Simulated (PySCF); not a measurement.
Species: C6H9 (doublet state).
Cartesian coordinates in Å at the GFN2-xTB level; atoms count from 1:
```xyz
15
C6H9 angstrom
C     -2.6899    0.1204   -0.3438
C     -1.6158   -0.2179    0.3513
C     -0.2864   -0.4314   -0.2372
C      0.6893   -1.3639    0.3537
C      0.9387    0.0537    0.5652
C      2.0903    0.7681   -0.1051
H     -3.6481    0.2669    0.1239
H     -2.6536    0.2589   -1.4122
H     -1.6746   -0.3509    1.4237
H     -0.2728   -0.3173   -1.3207
H      1.2930   -2.0960   -0.1429
H      0.6861    0.4692    1.5363
H      2.9890    0.6965    0.5057
H      2.2987    0.3295   -1.0786
H      1.8517    1.8222   -0.2415
```

The hyperfine couplings belong to this conformer and change with its torsions.

The species is `C=C[C@@H]1[CH][C@H]1C` [radical].

Computed, not measured: PySCF, UKS B3LYP, pcH-1 on C H, non-relativistic, mean-field spin-orbit, GIAO. One conformer (not necessarily the lowest) at the GFN2-xTB geometry, without solvent, vibrations or thermal averaging. Couplings are sensitive to structure, and on GFN2-xTB geometries they can be far from those on DFT ones. The SCF solution wasn't tested for stability.

(1) What is the g tensor, term by term?

(2) What are the electron Larmor frequencies g μB B/h along the three axes at 1200 mT?

(3) What effective moment and Curie constant follow for a powder?

(4) In a frozen sample, at which fields do the three g values resonate at 9.5, 34, 94 and 263 GHz (hyperfine left aside), and which band first spreads them over more than twice a line width of 0.5 mT?

Answers

(1) 
```
                    Δg (ppm)     1     2     3
relativistic mass correction  -147  -147  -147
            gauge correction    28     4     8
   orbital Zeeman/spin–orbit   -19   583   864
                       total  -138   440   726
```

So g = 2.00218, 2.00276, 2.00305 and g_iso = 2.00266; the tensor is rhombic: the two nearest values differ by 33 % of g3 − g1. Axes: g3 points within 11° of the C4–H11 bond.

(2) 33.6276, 33.6373, 33.6421 GHz for g1, g2 and g3, a range of 14.5 MHz.

(3) With the mean of g² = 4.0107 and S(S+1) = 0.75: μ_eff = √(⟨g²⟩S(S+1)) = 1.734 μB and χT = 0.12505·⟨g²⟩·S(S+1) = 0.376 cm³ K/mol (cgs; spin-Hamiltonian part alone).

(4) 
| band | GHz | B(g3) mT | B(g2) mT | B(g1) mT | spread mT |
| --- | --- | --- | --- | --- | --- |
| X | 9.5 | 338.86 | 338.91 | 339.01 | 0.15 |
| Q | 34.0 | 1212.77 | 1212.94 | 1213.29 | 0.52 |
| W | 94.0 | 3352.94 | 3353.42 | 3354.39 | 1.45 |
| J | 263.0 | 9381.09 | 9382.43 | 9385.14 | 4.05 |

The spread grows in proportion to the frequency. W band is the first where it exceeds 1.0 mT.

The largest Mulliken spin population is on C4 (+0.96). The angles at C4 add up to 321.5°, so it is pyramidal.

The HOMO–LUMO gaps are 6.22 eV among the α and 4.56 eV among the β orbitals.

The PySCF run behind this (15 atoms in its input) needed 46 s on one thread of Arm Neoverse V2, with a peak memory of 0.86 GiB. The host was shared with other jobs.
